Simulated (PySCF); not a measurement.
**Energy profile**

The step: CH₃NOS ([NH][C]([OH])[SH]) + H₂O → CH₃NOS ([NH2][C]([O])[SH]) + H₂O; bonds formed: H1–O7, N5–H6; bonds broken: H1–O2, H6–O7 (atoms numbered as in the saddle structure below).

```xyz
10
angstrom
H -1.2608 0.2941 0.3390
O -0.2955 0.4226 1.0533
C 0.6810 0.1020 0.2957
S 2.3100 0.1734 0.9739
N 0.4932 -0.2689 -0.9363
H -0.8292 -0.1997 -1.1152
O -1.8785 0.0741 -0.6909
H 1.9006 0.6053 2.1759
H 1.3081 -0.4933 -1.4844
H -2.4288 -0.7096 -0.6111
```

Electronic energies by CCSD(T) at an estimated basis limit (MP2 extrapolated from triple and quadruple zeta, plus CCSD(T) − MP2 in triple zeta), on PBE0-D4/def2-TZVP structures; CH₅NO₂S, closed shell; no counterpoise correction. Computed with PySCF 2.14 with density fitting (its default auxiliary sets; JK sets also for MP2 and CCSD(T)) (basis: def2-TZVPP and def2-QZVPP); correlated methods freeze the cores. Extrapolation: Hartree–Fock as exp(−7.88 √X), correlation as X^−2.97.

Task: Give the profile in eV, counted from the separated reactants. (Judge from chemistry; the value comes from the calculation.)

Result: The calculation gives:
```json
{"point": "separated: CH₃NOS (linked as [NH][C]([OH])[SH]; H1, O2, C3, S4, N5, H8, H9; singlet) + H₂O (H6, O7, H10; singlet)", "eV": "0.000"}
{"point": "start structure", "eV": "-0.507"}
{"point": "saddle", "eV": "-0.008"}
{"point": "end structure", "eV": "-1.023"}
{"point": "separated: H₂O (H1, O7, H10; singlet) + CH₃NOS (linked as [NH2][C]([O])[SH]; O2, C3, S4, N5, H6, H8, H9; singlet)", "eV": "-0.608"}
```

The T1 diagnostic stays at or below 0.016.

For scale, one of the runs: CCSD(T)/def2-TZVPP, 236 basis functions, launched by `OMP_NUM_THREADS=4 python run.py`. Hardware: 4 CPU threads of an Arm Neoverse V2, shared host. Wall time 20 min; peak host memory 5.2 GiB.
